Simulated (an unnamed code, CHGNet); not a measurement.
Elastic constant C11 (GPa) of 23 elemental solids other than molecular ones, computed with the machine-learned potential CHGNet 0.3.0 (trained on PBE and PBE+U data) and with r²SCAN in the unnamed code (plane waves, PAW). The set holds measured phases with no doubt noted on the run or the magnetic state but for the caveats below. 5 more of the class have both values but aren't in it, for one of these reasons: built or high-temperature cells, doubts on the run or the magnetic state, unlike cells, values of zero, layered or molecular crystals. Solids without a value at one level (not run, failed, or a magnetic order lost), or held back for tests, aren't counted.

All rows, in order of the shift (worked out from unrounded values):

| solid | CHGNet 0.3.0 | r²SCAN | shift (%) |
|---|---|---|---|
| bcc Rb | 13.5 | 3.06 | -77 |
| bcc K | 9.39 | 3.88 | -59 |
| bcc Ba | 21.8 | 12.9 | -41 |
| fcc Sr | 17.3 | 14.7 | -14.8 |
| bcc Li | 15.2 | 14.7 | -3.0 |
| fcc Cu | 204 | 202 | -0.9 |
| fcc Pd | 171 | 213 | +24 |
| fcc Pt | 263 | 329 | +25 |
| hcp Mg | 52.2 | 72.2 | +38 |
| fcc Ca | 16.3 | 22.9 | +41 |
| diamond-structure Si | 118 | 168 | +43 |
| fcc Ir | 424 | 633 | +50 |
| hcp Y | 50.9 | 76.9 | +51 |
| hcp Tl | 21.9 | 33.4 | +53 |
| hcp Zr | 93.3 | 153 | +64 |
| fcc Ag | 74.8 | 124 | +66 |
| fcc Au | 103 | 172 | +67 |
| fcc Rh | 265 | 447 | +69 |
| hcp Os | 444 | 784 | +76 |
| fcc Pb | 27.7 | 50.5 | +82 |
| diamond | 563 | 1112 | +98 |
| fcc Al | 60.5 | 132 | +118 |
| hcp Zn | 95.7 | 222 | +132 |

The shift from CHGNet 0.3.0 to r²SCAN has a median of +50 %, and eight in ten lie between -35 % and +95 %; r²SCAN is the larger in 17 of 23. Each level is at its own cell, so the shift holds the change of volume too.

The unnamed code's runs of these crystals have no spin polarisation. A magnetic state wasn't tried for fcc Pd, fcc Pt, hcp Y, fcc Rh with meta-GGA or hybrid levels, which favour moments.

Spin–orbit coupling is left out, also for the solids with elements from indium on (fcc Pt, hcp Os, bcc Ba, hcp Tl, fcc Ir, fcc Pb, fcc Au); its size isn't shown.

Each level is taken at its own relaxed cell. The unnamed code's density-functional and Hartree–Fock values are scalar-relativistic unless marked +SOC, with PAW data made under PBE.

The unnamed code is a quantum-chemistry and plane-wave program.
